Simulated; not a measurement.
## Nudged elastic band run: BH3O

input.yaml

```yaml
crystal:
  periodic: [false, false, false]
  atoms:
    - { symbol: B, position_ang: [0.362255, -0.015174, 0.071775] }
    - { symbol: O, position_ang: [0.588117, -0.116688, 1.41088] }
    - { symbol: H, position_ang: [-0.242061, -0.209565, 1.91668] }
    - { symbol: H, position_ang: [1.357577, 0.103208, -0.615701] }
    - { symbol: H, position_ang: [-0.76839, -0.043181, -0.387033] }
basis:
  gaussian: { orbitals: cc-pVDZ }
hamiltonian:
  xc: pbe
  dispersion: d4
neb:
  order_check: false
  images: 7
  f_tol: 0.03
  max_iterations: 60
  final_atoms:
    - { symbol: B, position_ang: [-0.04489456, 0.02107281, -0.62657271] }
    - { symbol: O, position_ang: [0.63949899, -0.05959118, 0.79790152] }
    - { symbol: H, position_ang: [0.3365694, -0.16347419, 1.76668915] }
    - { symbol: H, position_ang: [1.61176944, 0.0011663, 0.73920575] }
    - { symbol: H, position_ang: [-1.24544527, -0.08057374, -0.28062271] }
  initial_path:
    images:
      - { positions_ang: [[0.362255, -0.015174, 0.071775], [0.588117, -0.116688, 1.41088], [-0.242061, -0.209565, 1.91668], [1.357577, 0.103208, -0.615701], [-0.76839, -0.043181, -0.387033]] }
      - { positions_ang: [[0.27203371, -0.01342785, 0.05342412], [0.67135468, -0.08382129, 1.38806907], [-0.17876349, -0.22297867, 1.85210266], [1.3659843, 0.07618757, -0.45679114], [-0.8331112, -0.03735977, -0.44020371]] }
      - { positions_ang: [[0.18181241, -0.0116817, 0.03507324], [0.75459237, -0.05095458, 1.36525813], [-0.11546599, -0.23639234, 1.78752533], [1.37439161, 0.04916715, -0.29788129], [-0.8978324, -0.03153853, -0.49337442]] }
      - { positions_ang: [[0.09159112, -0.00993555, 0.01672236], [0.83783005, -0.01808786, 1.3424472], [-0.05216848, -0.24980601, 1.72294799], [1.38279891, 0.02214672, -0.13897143], [-0.9625536, -0.0257173, -0.54654513]] }
      - { positions_ang: [[0.00136983, -0.0081894, -0.00162851], [0.92106773, 0.01477885, 1.31963627], [0.01112902, -0.26321967, 1.65837066], [1.39120621, -0.0048737, 0.01993842], [-1.02727479, -0.01989607, -0.59971584]] }
      - { positions_ang: [[-0.01019627, -0.00087385, -0.15786456], [0.85067555, -0.00381366, 1.18920258], [0.09248912, -0.2382833, 1.68545028], [1.44634702, -0.0033637, 0.19975526], [-1.08181741, -0.03506549, -0.51994256]] }
      - { positions_ang: [[-0.02176236, 0.0064417, -0.31410061], [0.78028336, -0.02240616, 1.05876889], [0.17384921, -0.21334693, 1.7125299], [1.50148783, -0.0018537, 0.37957209], [-1.13636003, -0.05023491, -0.44016927]] }
      - { positions_ang: [[-0.03332846, 0.01375725, -0.47033666], [0.70989117, -0.04099867, 0.9283352], [0.2552093, -0.18841056, 1.73960952], [1.55662863, -0.0003437, 0.55938892], [-1.19090265, -0.06540432, -0.36039599]] }
      - { positions_ang: [[-0.04489456, 0.02107281, -0.62657271], [0.63949899, -0.05959118, 0.79790152], [0.3365694, -0.16347419, 1.76668915], [1.61176944, 0.0011663, 0.73920575], [-1.24544527, -0.08057374, -0.28062271]] }
```

Command:

```bash
$ dft run input.yaml --threads 1 --pin off --max-ram 2048MiB --backend cpu --events-out ev --progress --plain --runs-dir out
```

Output, in part (warnings, iteration lines, the closing report on the highest movable image, with atoms numbered from 0):

```
NEB end point (image 0): max|allowed force component| = 3.397e-3 eV/Å (the criterion of neb.relax_end_points is 1.000e-2)
NEB end point (image 8): max|allowed force component| = 8.481e-3 eV/Å (the criterion of neb.relax_end_points is 1.000e-2)
NEB iter   1: max|band force component| = 7.869e0 eV/Å  barrier→ = 6.2369 eV  barrier← = 1.5396 eV  Δτ_max = 0.1928 Å  (215 SCF iters)
NEB iter   2: max|band force component| = 4.294e0 eV/Å  barrier→ = 5.1236 eV  barrier← = 0.4263 eV  Δτ_max = 0.2000 Å  (211 SCF iters)
NEB iter   3: max|band force component| = 2.791e0 eV/Å  barrier→ = 5.0702 eV  barrier← = 0.3729 eV  Δτ_max = 0.1988 Å  (220 SCF iters)
NEB iter   4: max|band force component| = 1.812e0 eV/Å  barrier→ = 4.8767 eV  barrier← = 0.1794 eV  Δτ_max = 0.1918 Å  (226 SCF iters)
NEB iter   5: max|band force component| = 8.837e-1 eV/Å  barrier→ = 4.8786 eV  barrier← = 0.1813 eV  Δτ_max = 0.1507 Å  (216 SCF iters)
NEB iter   6: max|band force component| = 4.681e-1 eV/Å  barrier→ = 4.8990 eV  barrier← = 0.2017 eV  CI = image 6  Δτ_max = 0.0821 Å  (201 SCF iters)
NEB iter   7: max|band force component| = 4.697e-1 eV/Å  barrier→ = 4.8908 eV  barrier← = 0.1935 eV  CI = image 6  Δτ_max = 0.0408 Å  (192 SCF iters)
NEB iter   8: max|band force component| = 3.266e-1 eV/Å  barrier→ = 4.8846 eV  barrier← = 0.1873 eV  CI = image 6  Δτ_max = 0.0407 Å  (190 SCF iters)
NEB iter   9: max|band force component| = 3.592e-1 eV/Å  barrier→ = 4.8772 eV  barrier← = 0.1799 eV  CI = image 6  Δτ_max = 0.0406 Å  (187 SCF iters)
NEB iter  10: max|band force component| = 2.270e-1 eV/Å  barrier→ = 4.8710 eV  barrier← = 0.1738 eV  CI = image 6  Δτ_max = 0.0333 Å  (190 SCF iters)
NEB iter  11: max|band force component| = 1.213e-1 eV/Å  barrier→ = 4.8657 eV  barrier← = 0.1684 eV  CI = image 6  Δτ_max = 0.0277 Å  (190 SCF iters)
NEB iter  12: max|band force component| = 2.268e-1 eV/Å  barrier→ = 4.8620 eV  barrier← = 0.1647 eV  CI = image 6  Δτ_max = 0.0141 Å  (191 SCF iters)
NEB iter  13: max|band force component| = 1.580e-1 eV/Å  barrier→ = 4.8607 eV  barrier← = 0.1634 eV  CI = image 6  Δτ_max = 0.0140 Å  (192 SCF iters)
NEB iter  14: max|band force component| = 1.034e-1 eV/Å  barrier→ = 4.8601 eV  barrier← = 0.1628 eV  CI = image 6  Δτ_max = 0.0125 Å  (195 SCF iters)
NEB iter  15: max|band force component| = 1.487e-1 eV/Å  barrier→ = 4.8602 eV  barrier← = 0.1629 eV  CI = image 6  Δτ_max = 0.0062 Å  (194 SCF iters)
NEB iter  16: max|band force component| = 5.364e-2 eV/Å  barrier→ = 4.8598 eV  barrier← = 0.1625 eV  CI = image 6  Δτ_max = 0.0058 Å  (190 SCF iters)
NEB iter  17: max|band force component| = 8.491e-3 eV/Å  barrier→ = 4.8598 eV  barrier← = 0.1625 eV  CI = image 6  Δτ_max = 0.0000 Å  (311 SCF iters)
Total energy: -2764.64165362 eV, -101.5987068293 hartree
Atom 0 at     0.086718     0.027017    -0.501025 Å, force    -0.000083     0.002082    -0.002577 eV/Å
Atom 1 at     0.684171    -0.430732     0.974570 Å, force     0.006652     0.001179    -0.002481 eV/Å
Atom 2 at     0.276860    -0.043983     1.798233 Å, force    -0.001516     0.001598     0.002666 eV/Å
Atom 3 at     1.396047     0.164285     0.476318 Å, force    -0.005514    -0.004211     0.001941 eV/Å
Atom 4 at    -1.146299     0.002013    -0.351495 Å, force     0.000461    -0.000649     0.000451 eV/Å
Dipole moment:    -0.048829     0.060641     0.781614 e Å
```

It converged. Neighbouring images differ by up to 1.5 eV, so the band resolves the path poorly. A vibrational analysis at the climbing image gives one clearly imaginary mode, 897i cm⁻¹: a first-order saddle point. The orbitals stay closed-shell, which can raise the energy where a bond breaks towards radicals; this wasn't checked here.

Final band (atoms are numbered from 1 in the order of the input):

| image | path coordinate (Å) | energy (eV) | B1–H4 (Å) | O2–H4 (Å) |
| --- | --- | --- | --- | --- |
| 0 | 0.00 | 0.00 | 1.22 | 2.18 |
| 1 | 0.28 | 0.18 | 1.21 | 2.07 |
| 2 | 0.56 | 0.72 | 1.21 | 1.94 |
| 3 | 0.85 | 1.69 | 1.22 | 1.75 |
| 4 | 1.13 | 3.16 | 1.27 | 1.51 |
| 5 | 1.41 | 4.47 | 1.41 | 1.26 |
| 6 | 1.69 | 4.86 | 1.64 | 1.05 |
| 7 | 2.02 | 4.75 | 1.99 | 0.98 |
| 8 | 2.35 | 4.70 | 2.15 | 0.98 |

Time of the run: 61 s on 1 thread of Arm Neoverse V2 (shared host), peak memory 0.083 GiB.
